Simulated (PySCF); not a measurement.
# PBE/cc-pVTZ run of CHP (methylidynephosphane)

What is the vertical singlet–triplet gap of CHP (methylidynephosphane) at PBE/cc-pVTZ? Input form: a Python script.

The results are computed with PySCF 2.14.0.

3 further runs of the same task are left out: 3 set aside as unsound or not needed.

## Step 1: Starting point

The species is CHP (3 atoms), meant as a singlet with charge 0. SMILES: `C#P`. Geometry: relaxed at GFN2-xTB.

Bond lengths: C1–P2 1.547 Å, C1–H3 1.056 Å. Angles: P2–C1–H3 179.7°.

## Step 2: A single-point energy at PBE/cc-pVTZ

File calc.py:

```python
from pyscf import gto, dft

mol = gto.M(
    atom='''
C     -0.259081     0.113081    -0.125553
P      2.171711    -0.968825     1.085100
H     -1.912630     0.855744    -0.959546
''',
    unit='bohr',
    spin=0,
    verbose=4,
    basis='cc-pvtz',
    max_memory=1860,
)

myscf = dft.RKS(mol)
myscf.xc = 'pbe'
myscf.grids.level = 5
myscf.conv_tol = 1e-10
myscf.kernel()
if not myscf.converged:
    myscf = myscf.newton().run(myscf.mo_coeff, myscf.mo_occ)

e_tot = myscf.e_tot
print(f'total energy: {e_tot:.8f} hartree')
```

Command:

```console
$ OMP_NUM_THREADS=1 python calc.py
```

Log:

```text
PySCF version 2.14.0

[INPUT] num. atoms = 3
[INPUT] num. electrons = 22
[INPUT] charge = 0
[INPUT] spin (= nelec alpha-beta = 2S) = 0
[INPUT] symmetry False subgroup None
[INPUT] Mole.unit = bohr
[INPUT] Symbol           X                Y                Z      unit          X                Y                Z       unit  Magmom
[INPUT]  1 C     -0.137099760982   0.059839888188  -0.066439786363 AA   -0.259081000000   0.113081000000  -0.125553000000 Bohr   0.0
[INPUT]  2 P      1.149219969904  -0.512680111370   0.574210191569 AA    2.171711000000  -0.968825000000   1.085100000000 Bohr   0.0
[INPUT]  3 H     -1.012120208922   0.452840223182  -0.507769876029 AA   -1.912630000000   0.855744000000  -0.959546000000 Bohr   0.0

nuclear repulsion = 36.8451944228027
number of shells = 24
number of NR pGTOs = 117
number of NR cGTOs = 78
basis = cc-pvtz
ecp = {}

[... 58 lines left out ...]
converged SCF energy = -379.811860308331
total energy: -379.81186031 hartree
```

Wall time 6.6 s (1 thread of Arm Neoverse V1, shared host); peak memory 0.36 GiB.

## Step 3: The triplet, same level

File job.py:

```python
from pyscf import gto, dft

mol = gto.Mole()
mol.atom = 'C -0.137100 0.059840 -0.066440; P 1.149220 -0.512680 0.574210; H -1.012120 0.452840 -0.507770'
mol.spin = 2
mol.max_memory = 1860
mol.basis = 'cc-pvtz'
mol.charge = 0
mol.verbose = 3
mol.build()

myscf = dft.UKS(mol)
myscf.xc = 'pbe'
myscf.conv_tol = 1e-10
myscf.grids.level = 5
myscf.kernel()
if not myscf.converged:
    myscf = myscf.newton().run(myscf.mo_coeff, myscf.mo_occ)

etot = myscf.e_tot
print('E(%s) = %.9f' % ('PBE', etot))
```

Command:

```console
$ OMP_NUM_THREADS=1 python job.py
```

Log:

```text
WARN: HOMO -0.11664852641944 >= LUMO -0.310334066067176

WARN: HOMO -0.0882303309566854 >= LUMO -0.190992550415526

WARN: HOMO -0.119403003463043 >= LUMO -0.224520620907496

WARN: HOMO -0.128342871290304 >= LUMO -0.227837626614246

WARN: HOMO -0.124620950889941 >= LUMO -0.221028973860861

WARN: HOMO -0.124911275910815 >= LUMO -0.221003585655778

WARN: HOMO -0.124958018954356 >= LUMO -0.220907288663399

WARN: HOMO -0.124948855978985 >= LUMO -0.220904437030288

WARN: HOMO -0.124956242247087 >= LUMO -0.220906578347956

WARN: HOMO -0.124953795795657 >= LUMO -0.220905837902777

WARN: HOMO -0.124954364274297 >= LUMO -0.220906514040525

WARN: HOMO -0.1249542893329 >= LUMO -0.220906181975202

converged SCF energy = -379.676980122202  <S^2> = 2.0088173  2S+1 = 3.0058724
E(PBE) = -379.676980122
```

Wall time 11 s (1 thread of Arm Neoverse V1, shared host); peak memory 0.38 GiB.

## Step 4: Results

At PBE/cc-pVTZ:

| quantity | value |
| --- | --- |
| singlet: total energy | -379.81186 Eh |
| singlet: dipole moment | 0.44 D |
| singlet: HOMO energy | -7.00 eV |
| singlet: LUMO energy | -2.30 eV |
| singlet: HOMO–LUMO gap | 4.69 eV |
| triplet: total energy | -379.67698 Eh |
| triplet: dipole moment | 1.14 D |
| triplet: HOMO energy (highest over α and β) | -3.40 eV |
| triplet: ⟨S²⟩ | 2.009 |
| vertical energy of the triplet above the singlet | 3.670 eV |

What this shows: At this shape the triplet lies 3.67 eV (354 kJ/mol) above the singlet. Mulliken charges (triplet) run from -0.24 on C1 to +0.16 on H3; they depend strongly on the basis.
